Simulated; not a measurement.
`C#CC(C)(C)F` + HCl → `C#CC(C)(F)Cl` + CH₄  (substitution at a C–C bond)

Gas-phase electronic energies from the program, PBE0-D4/def2-TZVP geometries. CCSD(T)/CBS adds triple-zeta CCSD(T) − MP2 to the extrapolated MP2 energy (def2 sets, frozen cores). This one scheme is used for every species. Functionals use def2-TZVPP.

| level | ΔE (eV) |
| --- | --- |
| PBE0-D4 | 0.28 |
| MP2/def2-TZVPP | 0.31 |
| SCS-MP2/def2-TZVPP | 0.31 |
| CCSD/CBS(def2) | 0.37 |

Task: What does CCSD(T)/CBS give? (Best estimate.)

Result: Computed: +0.33 eV. The listed levels differ from it by -0.05, -0.02, -0.02, 0.04 eV.

Largest T1 diagnostic among the species: 0.011.

In def2-TZVPP, CCSD(T) changes the Hartree–Fock value by −0.04 eV (the triples alone add −0.03 eV) and MP2 changes it by −0.08 eV. From PBE to PBE0 (25 % exact exchange), in def2-TZVPP and without D4, ΔE moves by +0.08 eV.

CCSD(T)/CBS has its own doubt, a few kJ/mol and more with outer-core shells, so smaller differences from it don't rank the levels.

Wall times of runs on species here (2 to 13 atoms): PBE0-D4/def2-TZVPP single point (4 runs), 0.2 to 2.9 s each; CCSD(T)/def2-TZVPP single point (4 runs), 0.25 s to 3 min each. They ran on 2 to 4 threads of Arm Neoverse V1 or Intel Xeon 6975P-C (where recorded). Some hosts were shared with other jobs. The program was a development build.
